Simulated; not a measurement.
Molecular dynamics of CH7B

Input file:

```yaml
crystal:
  periodic: [false, false, false]
  atoms:
    - { symbol: B, position_ang: [0.213388, -0.823906, 0.253277] }
    - { symbol: C, position_ang: [-0.364808, 0.831772, -0.059498] }
    - { symbol: H, position_ang: [-0.711028, -1.571513, 0.065634] }
    - { symbol: H, position_ang: [0.868533, -0.796473, 1.262695] }
    - { symbol: H, position_ang: [0.571425, -0.076469, -0.70003] }
    - { symbol: H, position_ang: [1.053646, -1.077404, -0.691499] }
    - { symbol: H, position_ang: [-0.971618, 0.979454, -0.965307] }
    - { symbol: H, position_ang: [-1.032065, 0.89033, 0.809252] }
    - { symbol: H, position_ang: [0.372527, 1.644308, 0.025476] }
basis:
  gaussian: { orbitals: def2-SVP }
hamiltonian:
  xc: b3lyp
  dispersion: d4
md:
  timestep: 0.5
  n_steps: 200
  ensemble: nve
  temperature: 300.0
  initial_velocities: maxwell_boltzmann
  seed: 6860
```

Launched with:

```bash
$ dft run input.yaml --threads 1 --pin off --max-ram 2048MiB --backend cpu --events-out ev --progress --plain --runs-dir out
```

It starts at the highest image of a converged band, a first-order saddle point between two minima.

Output, in part (step lines, the closing report, with atoms numbered from 0):

```
md step     0: t =     0.00 fs  T =   300.0 K  F+E_penalty+E_count = -1824.60391853 eV  E_kin = 0.271446 eV  conserved = -1824.33247253 eV  (21 SCF iters)
[... lines left out ...]
Total energy: -1825.24690958 eV, -67.0765867304 hartree
Atom 0 at     0.749480    -2.403749     0.665633 Å, force     0.391592    -0.176866    -1.096613 eV/Å
Atom 1 at    -0.782594     2.144393    -0.449085 Å, force     0.742972    -0.054036     0.064151 eV/Å
Atom 2 at     0.031893    -3.306511     0.924260 Å, force    -0.455610    -0.265565     0.358632 eV/Å
Atom 3 at     1.577323    -2.004990     1.406692 Å, force     0.202643     0.293740     0.542287 eV/Å
Atom 4 at     0.091760     1.949988    -1.053434 Å, force     0.488622    -0.306087    -0.573547 eV/Å
Atom 5 at     0.757823    -2.007485    -0.479810 Å, force    -0.141171     0.157049     0.193931 eV/Å
Atom 6 at    -1.444744     2.769742    -1.012867 Å, force    -0.788095     0.470682    -0.438400 eV/Å
Atom 7 at    -1.232622     1.204015    -0.161245 Å, force    -0.362273    -0.402277     0.207709 eV/Å
Atom 8 at    -0.400974     2.689276     0.402629 Å, force    -0.078679     0.283359     0.741851 eV/Å
Dipole moment:    -0.007787     0.023371     0.015107 e Å
```

The steps, from the saved trajectory:

```json
{"time (fs)": "0.0", "T (K)": "300", "potential energy less start (eV)": "0.000", "conserved less start (meV/atom)": "0.00"}
{"time (fs)": "3.0", "T (K)": "145", "potential energy less start (eV)": "0.142", "conserved less start (meV/atom)": "0.20"}
{"time (fs)": "6.0", "T (K)": "159", "potential energy less start (eV)": "0.128", "conserved less start (meV/atom)": "0.05"}
{"time (fs)": "9.0", "T (K)": "112", "potential energy less start (eV)": "0.171", "conserved less start (meV/atom)": "0.19"}
{"time (fs)": "12.0", "T (K)": "232", "potential energy less start (eV)": "0.062", "conserved less start (meV/atom)": "0.12"}
{"time (fs)": "15.0", "T (K)": "350", "potential energy less start (eV)": "-0.044", "conserved less start (meV/atom)": "0.10"}
{"time (fs)": "18.0", "T (K)": "359", "potential energy less start (eV)": "-0.053", "conserved less start (meV/atom)": "0.13"}
{"time (fs)": "21.0", "T (K)": "638", "potential energy less start (eV)": "-0.307", "conserved less start (meV/atom)": "-0.09"}
{"time (fs)": "24.0", "T (K)": "649", "potential energy less start (eV)": "-0.315", "conserved less start (meV/atom)": "0.12"}
{"time (fs)": "27.0", "T (K)": "658", "potential energy less start (eV)": "-0.323", "conserved less start (meV/atom)": "0.11"}
{"time (fs)": "30.0", "T (K)": "779", "potential energy less start (eV)": "-0.434", "conserved less start (meV/atom)": "-0.03"}
{"time (fs)": "33.0", "T (K)": "826", "potential energy less start (eV)": "-0.476", "conserved less start (meV/atom)": "0.03"}
{"time (fs)": "36.0", "T (K)": "825", "potential energy less start (eV)": "-0.475", "conserved less start (meV/atom)": "0.10"}
{"time (fs)": "39.0", "T (K)": "802", "potential energy less start (eV)": "-0.453", "conserved less start (meV/atom)": "0.14"}
{"time (fs)": "42.0", "T (K)": "913", "potential energy less start (eV)": "-0.555", "conserved less start (meV/atom)": "-0.04"}
{"time (fs)": "45.0", "T (K)": "1031", "potential energy less start (eV)": "-0.662", "conserved less start (meV/atom)": "-0.14"}
{"time (fs)": "48.0", "T (K)": "881", "potential energy less start (eV)": "-0.524", "conserved less start (meV/atom)": "0.18"}
{"time (fs)": "51.0", "T (K)": "964", "potential energy less start (eV)": "-0.600", "conserved less start (meV/atom)": "0.02"}
{"time (fs)": "54.0", "T (K)": "849", "potential energy less start (eV)": "-0.494", "conserved less start (meV/atom)": "0.30"}
{"time (fs)": "57.0", "T (K)": "1092", "potential energy less start (eV)": "-0.718", "conserved less start (meV/atom)": "-0.18"}
{"time (fs)": "60.0", "T (K)": "834", "potential energy less start (eV)": "-0.481", "conserved less start (meV/atom)": "0.26"}
{"time (fs)": "63.0", "T (K)": "1050", "potential energy less start (eV)": "-0.680", "conserved less start (meV/atom)": "-0.21"}
{"time (fs)": "66.0", "T (K)": "858", "potential energy less start (eV)": "-0.503", "conserved less start (meV/atom)": "0.22"}
{"time (fs)": "69.0", "T (K)": "955", "potential energy less start (eV)": "-0.592", "conserved less start (meV/atom)": "0.04"}
{"time (fs)": "72.0", "T (K)": "869", "potential energy less start (eV)": "-0.513", "conserved less start (meV/atom)": "0.17"}
{"time (fs)": "75.0", "T (K)": "937", "potential energy less start (eV)": "-0.576", "conserved less start (meV/atom)": "-0.03"}
{"time (fs)": "78.0", "T (K)": "990", "potential energy less start (eV)": "-0.626", "conserved less start (meV/atom)": "-0.18"}
{"time (fs)": "81.0", "T (K)": "790", "potential energy less start (eV)": "-0.441", "conserved less start (meV/atom)": "0.23"}
{"time (fs)": "84.0", "T (K)": "965", "potential energy less start (eV)": "-0.602", "conserved less start (meV/atom)": "-0.06"}
{"time (fs)": "87.0", "T (K)": "806", "potential energy less start (eV)": "-0.454", "conserved less start (meV/atom)": "0.35"}
{"time (fs)": "90.0", "T (K)": "1004", "potential energy less start (eV)": "-0.638", "conserved less start (meV/atom)": "-0.14"}
{"time (fs)": "93.0", "T (K)": "757", "potential energy less start (eV)": "-0.412", "conserved less start (meV/atom)": "0.24"}
{"time (fs)": "96.0", "T (K)": "971", "potential energy less start (eV)": "-0.608", "conserved less start (meV/atom)": "-0.17"}
{"time (fs)": "99.0", "T (K)": "908", "potential energy less start (eV)": "-0.550", "conserved less start (meV/atom)": "0.04"}
```

The run went to its last step. The conserved energy stayed within 0.38 meV per atom of its start (net change -0.19 meV per atom), so the integration is sound. The system heated up, since it started high on the potential surface and ran downhill. A run of 0.1 ps of so small a system gives no equilibrium averages. The orbitals stay closed-shell, which can raise the energy where a bond breaks towards radicals; this wasn't checked here.

The step under study would form B1–H6, C2–H5 and break B1–C2, H5–H6. These pairs go: B1–H6 1.29 → 1.21 Å, C2–H5 1.45 → 1.08 Å, B1–C2 1.78 → 4.93 Å, H5–H6 1.11 → 4.05 Å. In the last frame they stand as after the step (other bonds may differ from the relaxed reactants and products). Also parted: B1–H5 1.26 → 4.73 Å. It ends as BH3 + CH4. Pairs count as bonded within 1.25 times the sum of covalent radii (0.12 Å more for H–H).

Last frame:

```xyz
9
Properties=species:S:1:pos:R:3
B 0.750 -2.404 0.666
C -0.783 2.144 -0.449
H 0.032 -3.307 0.924
H 1.577 -2.005 1.407
H 0.092 1.950 -1.053
H 0.758 -2.007 -0.480
H -1.445 2.770 -1.013
H -1.233 1.204 -0.161
H -0.401 2.689 0.403
```

Time of the run: 3.6 min on 1 CPU thread of a shared host.
